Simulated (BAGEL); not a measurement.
# A workflow on singlet BH2O+

We compute a single-point energy (singlet BH2O+, HF/def2-TZVP), then the energy (doublet BH2O, NEVPT2(3,3)/def2-TZVP), then a single-point energy (doublet BH2O, CASPT2(3,3)/def2-TZVP) of BH2O. 

The results are computed with BAGEL 1.2.2.

10 further runs of the same task are left out: 10 set aside as unsound or not needed.

## 1. Starting point

The species is BH2O+ (4 atoms), meant as a singlet with charge +1. SMILES of the parent species: `[BH]O`. The B1–H3 distance was set to 1.921 Å, away from the relaxed value. That shape belongs to the parent species and isn't relaxed for this state. At this shape a bond of the SMILES string is far longer than usual.

Bond lengths: B1–O2 1.333 Å, O2–H4 0.961 Å. Angles: B1–O2–H4 114.6°. A long bond or contact: B1–H3 1.921 Å.

## 2. The energy at HF/def2-TZVP (density fitting with svp-jkfit) (run 1)

The input, job.json:

```json
{ "bagel" : [

{
  "title" : "molecule",
  "basis" : "def2-tzvp.json",
  "df_basis" : "svp-jkfit",
  "angstrom" : "false",
  "geometry" : [
    { "atom" : "B", "xyz" : [     1.18820876,    -0.29735596,     0.56143385 ] },
    { "atom" : "O", "xyz" : [     1.42593631,     1.64906194,    -1.02007794 ] },
    { "atom" : "H", "xyz" : [    -2.01104654,    -1.95095325,     1.02101903 ] },
    { "atom" : "H", "xyz" : [     3.10098955,     2.34580397,    -1.11777678 ] }
  ]
},

{
  "title" : "hf",
  "charge" : 1
},

{
  "title" : "print",
  "file" : "orbitals.molden",
  "orbitals" : "true"
}

]}
```

The basis set def2-TZVP is read from a file made from the Basis Set Exchange's data (not shown).

Started as:

```console
BAGEL_NUM_THREADS=1 BAGEL job.json > job.out
```

Log:

```text
* using 1 threads per process

  ===============================================================
  ===============================================================

  *** Geometry ***

  { "atom" : "B", "xyz" : [      1.188209,     -0.297356,      0.561434 ] },
  { "atom" : "O", "xyz" : [      1.425936,      1.649062,     -1.020078 ] },
  { "atom" : "H", "xyz" : [     -2.011047,     -1.950953,      1.021019 ] },
  { "atom" : "H", "xyz" : [      3.100990,      2.345804,     -1.117777 ] },

  Number of auxiliary basis functions:      188

  Since a DF basis is specified, we compute 2- and 3-index integrals:
    o Being stored without compression. Storage requirement is 0.008 GB

  Number of basis functions:       74
  Number of electrons      :       15

    * METHOD: MOLECULE                             0.04

  *** RHF ***

  === Nuclear Repulsion ===
    24.6510931845

      * DIIS with orbital gradients will be used.

  === RHF iteration (def2-tzvp.json) ===
      0       -100.12397464          0.03449798           0.00
      1       -100.21149765          0.02952070           0.01
      2       -100.33134829          0.00222654           0.01
      3       -100.33310224          0.00044080           0.01
      4       -100.33317801          0.00011498           0.01
      5       -100.33318364          0.00003472           0.01
      6       -100.33318425          0.00001158           0.01
      7       -100.33318432          0.00000275           0.01
      8       -100.33318432          0.00000150           0.01
      9       -100.33318432          0.00000046           0.01
     10       -100.33318432          0.00000012           0.01
     11       -100.33318432          0.00000004           0.01
     12       -100.33318432          0.00000001           0.01
    * SCF iteration converged.

    * Permanent dipole moment:
           (   -0.055302,     1.025008,    -0.885880) a.u.

    * METHOD: HF                                   0.12

    * METHOD: PRINT                                0.01

  ===============================================================
```

Run time: 0.3 s. Hardware: 1 thread of Arm Neoverse V1, shared host.

## 3. Doublet neutral BH2O: a single-point energy at NEVPT2(3,3)/def2-TZVP (density fitting with svp-jkfit) (run 2)

The input, nevpt2.json:

```json
{ "bagel" : [

{
  "title" : "molecule",
  "basis" : "def2-tzvp.json",
  "df_basis" : "svp-jkfit",
  "geometry" : [
    { "atom" : "B", "xyz" : [     1.18820876,    -0.29735596,     0.56143385 ] },
    { "atom" : "O", "xyz" : [     1.42593631,     1.64906194,    -1.02007794 ] },
    { "atom" : "H", "xyz" : [    -2.01104654,    -1.95095325,     1.02101903 ] },
    { "atom" : "H", "xyz" : [     3.10098955,     2.34580397,    -1.11777678 ] }
  ]
},

{
  "title" : "hf",
  "charge" : 1
},

{
  "title" : "casscf",
  "nstate" : 1,
  "nact" : 3,
  "nclosed" : 6,
  "nspin" : 1,
  "active" : [7, 8, 10],
  "maxiter" : 200,
  "natocc" : true
},

{
  "title" : "nevpt2",
  "nstate" : 1,
  "nact" : 3,
  "nclosed" : 6,
  "nspin" : 1,
  "active" : [7, 8, 10],
  "maxiter" : 200,
  "natocc" : true,
  "ncore" : 2
},

{
  "title" : "print",
  "file" : "orbitals.molden",
  "orbitals" : true
}

]}
```

The basis set def2-TZVP is read from a file made from the Basis Set Exchange's data (not shown).

Started as:

```console
BAGEL_NUM_THREADS=1 BAGEL nevpt2.json > nevpt2.out
```

Log:

```text
* using 1 threads per process

  ===============================================================
  ===============================================================

  *** Geometry ***

  { "atom" : "B", "xyz" : [      1.188209,     -0.297356,      0.561434 ] },
  { "atom" : "O", "xyz" : [      1.425936,      1.649062,     -1.020078 ] },
  { "atom" : "H", "xyz" : [     -2.011047,     -1.950953,      1.021019 ] },
  { "atom" : "H", "xyz" : [      3.100990,      2.345804,     -1.117777 ] },

  Number of auxiliary basis functions:      188

  Since a DF basis is specified, we compute 2- and 3-index integrals:
    o Being stored without compression. Storage requirement is 0.008 GB

  Number of basis functions:       74
  Number of electrons      :       15

    * METHOD: MOLECULE                             0.04

  *** RHF ***

  === Nuclear Repulsion ===
    24.6510931845

      * DIIS with orbital gradients will be used.

  === RHF iteration (def2-tzvp.json) ===
      0       -100.12397464          0.03449798           0.01
      1       -100.21149765          0.02952070           0.01
      2       -100.33134829          0.00222654           0.01
[... 9 lines of this table left out ...]
     12       -100.33318432          0.00000001           0.01
    * SCF iteration converged.

    * Permanent dipole moment:
           (   -0.055302,     1.025008,    -0.885880) a.u.

    * METHOD: HF                                   0.12

  ---------------------------
      CASSCF calculation
  ---------------------------

    ==== Active orbitals : =====
         Orbital 7
         Orbital 8
         Orbital 10
    ============================

    * nstate   :      1
    * nclosed  :      6
    * nact     :      3
    * nvirt    :     65
  === CASSCF iteration (def2-tzvp.json) ===

    * Using the second-order algorithm

      0  0      -100.64772842     1.39e-02      0.00

      1  0      -100.67891643     1.47e-03      0.05
[... 17 lines of this table left out ...]
     10  0      -100.67990236     3.12e-09      0.04

    * Second-order optimization converged. *

     guess   0:   closed 1..                  open .1.

  === FCI iteration ===

      0  0      -100.64016040     5.01e-02      0.00
      1  0      -100.67807227     1.30e-02      0.00
      2  0      -100.67987128     8.47e-04      0.00
[... 4 lines of this table left out ...]
      7  0 *    -100.67990236     1.12e-15      0.00

     * ci vector, state   0, <S^2> = 0.7500
       2a.     0.9659166882
       aba    -0.1582564807
       .a2     0.1408620574
       baa    -0.0793319197
       aab    -0.0789245610
       .2a     0.0715323412
       a.2    -0.0601666663

    * METHOD: CASSCF                               0.47

    * freezing 2 orbitals

  === DF-NEVPT2 calculation ===

    * 3-index integral transformation done
    * assembly done

      NEVPT2 correlation energy:   -0.2949604613      0.07

          (+0)     -0.2435485820
          (+0)'    -0.0048156607
          (+1)     -0.0106554783
          (+1)'    -0.0003146596
          (+2)     -0.0002433773
          (-1)     -0.0184333574
          (-1)'    -0.0038984184
          (-2)     -0.0130509276

      NEVPT2 total energy:       -100.9748628228

    * METHOD: NEVPT2                               0.09

    * METHOD: PRINT                                0.01

  ===============================================================
```

Wall time 0.87 s (1 thread of Arm Neoverse V1, shared host).

## 4. Doublet neutral BH2O: the energy at CASPT2(3,3)/def2-TZVP (density fitting with svp-jkfit) (run 3)

The input, calc.json:

```json
{ "bagel": [

{
  "title": "molecule",
  "basis": "def2-tzvp.json",
  "df_basis": "svp-jkfit",
  "geometry": [
    { "atom": "B", "xyz": [     1.18820876,    -0.29735596,     0.56143385 ] },
    { "atom": "O", "xyz": [     1.42593631,     1.64906194,    -1.02007794 ] },
    { "atom": "H", "xyz": [    -2.01104654,    -1.95095325,     1.02101903 ] },
    { "atom": "H", "xyz": [     3.10098955,     2.34580397,    -1.11777678 ] }
  ]
},

{ "title": "hf", "charge": 1 },

{ "title": "casscf", "nstate": 1, "nact": 3, "nclosed": 6, "nspin": 1, "active": [7, 8, 10], "maxiter": 200, "natocc": true },

{ "title": "print", "file": "orbitals.molden", "orbitals": true },

{ "title": "smith", "method": "caspt2", "ms": true, "xms": true, "sssr": true, "shift": 0.2, "shift_imag": true, "ncore": 2 }

]}
```

The basis set def2-TZVP is read from a file made from the Basis Set Exchange's data (not shown).

Started as:

```console
BAGEL_NUM_THREADS=1 BAGEL calc.json > calc.out
```

Log:

```text
* using 1 threads per process

  ===============================================================
  ===============================================================

  *** Geometry ***

  { "atom" : "B", "xyz" : [      1.188209,     -0.297356,      0.561434 ] },
  { "atom" : "O", "xyz" : [      1.425936,      1.649062,     -1.020078 ] },
  { "atom" : "H", "xyz" : [     -2.011047,     -1.950953,      1.021019 ] },
  { "atom" : "H", "xyz" : [      3.100990,      2.345804,     -1.117777 ] },

  Number of auxiliary basis functions:      188

  Since a DF basis is specified, we compute 2- and 3-index integrals:
    o Being stored without compression. Storage requirement is 0.008 GB

  Number of basis functions:       74
  Number of electrons      :       15

    * METHOD: MOLECULE                             0.04

  *** RHF ***

  === Nuclear Repulsion ===
    24.6510931845

      * DIIS with orbital gradients will be used.

[... 6 lines left out ...]
    * SCF iteration converged.
[... 1 line left out ...]
    * Permanent dipole moment:
[... 28 lines left out ...]
    * Second-order optimization converged. *
[... 11 lines left out ...]
     * ci vector, state   0, <S^2> = 0.7500
[... 21 lines left out ...]
    * Zeroth order energy : state  0       -0.9122448528

    * CASPT2 iteration is performed using orthogonal basis

      -------------------------------------------  CASPT2 iteration  ---------------------------------------------------
       #      aibj      arbs      arbi      airj      risj      airs      arst      rist         Etot      error   time
      ------------------------------------------------------------------------------------------------------------------

       0  -0.24337  -0.01684  -0.01950  -0.01162  -0.00036  -0.00461  -0.00413  -0.00031   -0.3007436  0.0009932   0.04
       1  -0.24342  -0.01687  -0.01952  -0.01167  -0.00037  -0.00465  -0.00419  -0.00032   -0.3009920  0.0001186   0.03
       2  -0.24342  -0.01687  -0.01952  -0.01167  -0.00037  -0.00465  -0.00419  -0.00032   -0.3009960  0.0000152   0.03
       3  -0.24342  -0.01687  -0.01952  -0.01167  -0.00037  -0.00465  -0.00419  -0.00032   -0.3009960  0.0000020   0.03
       4  -0.24342  -0.01687  -0.01952  -0.01167  -0.00037  -0.00465  -0.00419  -0.00032   -0.3009960  0.0000003   0.04

      ------------------------------------------------------------------------------------------------------------------

    * CASPT2 energy : state  0     -100.9823028661
        w/o shift correction       -100.9808983856
        reference weight              0.9218759102

    * METHOD: SMITH                                0.24

  ===============================================================
```

Run time: 1 s. Hardware: 1 thread of Arm Neoverse V1, shared host.

## 5. Results

| quantity | value |
| --- | --- |
| run 1, HF/def2-TZVP: total energy | -100.33318 Eh |
| run 1, HF/def2-TZVP: HOMO energy | -19.90 eV |
| run 1, HF/def2-TZVP: LUMO energy | -7.82 eV |
| run 1, HF/def2-TZVP: HOMO–LUMO gap | 12.08 eV |
| doublet neutral BH2O, run 2: total energy | -100.97486 Eh |
| doublet neutral BH2O, run 3: total energy | -100.98230 Eh |
